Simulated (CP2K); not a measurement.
**C3H6O (oxetane) at GFN1-xTB**

What is the vertical ionisation energy of C3H6O (oxetane) at GFN1-xTB? 

Program for the calculation: CP2K 2026.2.

2 further runs of the same task are left out: 1 that didn't finish, 1 set aside as unsound or not needed.

## Step 1: The structure to begin with

C3H6O: 10 atoms, total charge 0, spin state singlet. SMILES: `C1COC1`. The coordinates come from a PBE0-D4/def2-TZVP relaxation.

Bond lengths: C1–C2 1.532 Å, C2–O3 1.434 Å, C1–C4 1.532 Å, O3–C4 1.434 Å, C1–H5 1.089 Å, C1–H6 1.089 Å, C2–H7 1.095 Å, C2–H8 1.095 Å, C4–H9 1.095 Å, C4–H10 1.095 Å. Some angles: C1–C2–O3 91.9°, C2–C1–C4 84.4°, C2–O3–C4 91.7°, C1–C4–O3 91.9°, C1–C2–H7 115.7°, C1–C2–H8 115.8°, O3–C2–H7 111.7°, O3–C2–H8 111.8°, C2–C1–H5 115.3°, C2–C1–H6 115.5°.

## Step 2: A single-point energy at GFN1-xTB

File molecule.xyz:

```xyz
10

C     -0.599130     0.517750    -0.075190
C     -0.419380    -0.997090     0.061270
O      1.008280    -0.871970     0.109830
C      0.930030     0.555770     0.001820
H     -1.025190     0.851830    -1.020120
H     -1.121860     1.003500     0.747450
H     -0.819130    -1.441330     0.978800
H     -0.745780    -1.595590    -0.795340
H      1.348230     1.052830     0.883310
H      1.443940     0.924300    -0.891830
```

File job.inp:

```
&GLOBAL
    PROJECT_NAME job
    RUN_TYPE ENERGY
    PRINT_LEVEL MEDIUM
&END GLOBAL

&FORCE_EVAL
    METHOD QS
    &DFT
        &QS
            METHOD XTB
            EPS_DEFAULT 1.0E-10
            &XTB
                GFN_TYPE 1
                CHECK_ATOMIC_CHARGES F
            &END XTB
        &END QS
        &POISSON
            PERIODIC NONE
            POISSON_SOLVER ANALYTIC
        &END POISSON
        ! self-consistent field
        &SCF
            SCF_GUESS ATOMIC
            EPS_SCF 1.0E-06
            MAX_SCF 50
            &OT
                MINIMIZER DIIS
                PRECONDITIONER FULL_SINGLE_INVERSE
            &END OT
            &OUTER_SCF
                EPS_SCF 1.0E-06
                MAX_SCF 5
            &END OUTER_SCF
        &END SCF
        &PRINT
            &MOMENTS
                PERIODIC F
                REFERENCE COM
                MAX_MOMENT 1
            &END MOMENTS
            &MO_CUBES
                NLUMO 1
                NHOMO -1
                WRITE_CUBE F
            &END MO_CUBES
            &HIRSHFELD OFF
            &END HIRSHFELD
        &END PRINT
    &END DFT
    &SUBSYS
        ! box in angstrom
        &CELL
            ABC 12.6 12.6 12
            PERIODIC NONE
        &END CELL
        &TOPOLOGY
            COORD_FILE_NAME molecule.xyz
            COORD_FILE_FORMAT XYZ
            &CENTER_COORDINATES
            &END CENTER_COORDINATES
        &END TOPOLOGY
    &END SUBSYS
&END FORCE_EVAL
```

Started as:

```
$ OMP_NUM_THREADS=1 cp2k.psmp -i job.inp > job.out 2>&1
```

What it wrote:

```text
CP2K| version string:                                       CP2K version 2026.2
[...]
 GLOBAL| Method name                                                        CP2K
[...]
 GLOBAL| Run type                                                         ENERGY
[...]
                             - Atoms:                                         10
[...]
                             - Spherical basis functions:                     28
[...]
 Number of electrons:                                                         24
[...]
     1 OT DIIS     0.80E-01    0.0     0.10008714       -14.1400053357 -1.41E+01
[...]
    10 OT DIIS     0.80E-01    0.0     0.00000083       -14.2537491420 -1.39E-10
  *** SCF run converged in    10 steps ***
[...]
 TB_DIPOLE| Moment [Debye]         -1.76175140       1.52384313      -0.18559190
 TB_DIPOLE| Derivative [a.u.]       0.00000000       0.00000000       0.00000000
[...]
 ENERGY| Total FORCE_EVAL ( QS ) energy [hartree]            -14.253749142016853
[...]
```

Wall time 0.42 s (1 thread of Arm Neoverse V1, shared host).

## Step 3: The doublet cation

molecule.xyz is that of step 2.

File gas.inp:

```
&GLOBAL
 PROJECT_NAME gas
 RUN_TYPE ENERGY
 PRINT_LEVEL MEDIUM
&END

&FORCE_EVAL
 METHOD QS
 &DFT
  CHARGE 1
  MULTIPLICITY 2
  LSD T
  &QS
   METHOD XTB
   EPS_DEFAULT 1.0E-10
   &XTB
    GFN_TYPE 1
    CHECK_ATOMIC_CHARGES F
   &END
  &END
  &POISSON
   PERIODIC NONE
   POISSON_SOLVER ANALYTIC
  &END
  &SCF
   SCF_GUESS ATOMIC
   EPS_SCF 1.0E-06
   MAX_SCF 50
   &OT
    MINIMIZER DIIS
    PRECONDITIONER FULL_SINGLE_INVERSE
   &END
   &OUTER_SCF
    EPS_SCF 1.0E-06
    MAX_SCF 5
   &END
  &END
  &PRINT
   &MOMENTS
    PERIODIC F
    REFERENCE COM
    MAX_MOMENT 1
   &END
   &MO_CUBES
    NLUMO 1
    NHOMO -1
    WRITE_CUBE F
   &END
   &HIRSHFELD OFF
   &END
  &END
 &END
 &SUBSYS
  &CELL
   ABC 12.6 12.6 12
   PERIODIC NONE
  &END
  &TOPOLOGY
   COORD_FILE_NAME molecule.xyz
   COORD_FILE_FORMAT XYZ
   &CENTER_COORDINATES
   &END
  &END
 &END
&END
```

Started as:

```
$ OMP_NUM_THREADS=1 cp2k.psmp -i gas.inp > gas.out 2>&1
```

What it wrote:

```text
CP2K| version string:                                       CP2K version 2026.2
[...]
 GLOBAL| Method name                                                        CP2K
[...]
 GLOBAL| Run type                                                         ENERGY
[...]
                             - Atoms:                                         10
[...]
                             - Spherical basis functions:                     28
[...]
 Number of electrons:                                                         12
[...]
     1 OT DIIS     0.80E-01    0.0     0.06155028       -13.5318385070 -1.35E+01
[...]
    15 OT DIIS     0.80E-01    0.0     0.00000052       -13.6855756697 -1.92E-10
  *** SCF run converged in    15 steps ***
[...]
 TB_DIPOLE| Moment [Debye]         -2.28408024       1.97597208      -0.22969722
 TB_DIPOLE| Derivative [a.u.]       0.00000000       0.00000000       0.00000000
[...]
 ENERGY| Total FORCE_EVAL ( QS ) energy [hartree]            -13.685575669689982
[...]
```

It took 0.6 s on 1 thread of Arm Neoverse V1, shared host.

## Step 4: Outcome

Level: GFN1-xTB.

| quantity | value |
| --- | --- |
| singlet C3H6O: total energy | -14.25375 Eh |
| singlet C3H6O: dipole moment (from atomic charges alone) | 2.34 D |
| singlet C3H6O: HOMO energy | -11.88 eV |
| singlet C3H6O: dispersion energy | -6.27 kJ/mol |
| doublet cation: total energy | -13.68558 Eh |
| doublet cation: HOMO energy (highest over α and β) | -18.91 eV |
| doublet cation: dispersion energy | -6.27 kJ/mol |
| vertical ionisation energy (to the doublet cation) | 15.461 eV |

What this shows: Removing an electron at fixed nuclei costs 15.46 eV (357 kcal/mol). xTB total energies overstate such differences by several eV unless an empirical shift is taken off; none is applied here. The dipole (singlet C3H6O) comes from point charges on the atoms alone, without atomic dipoles, so it is partial.
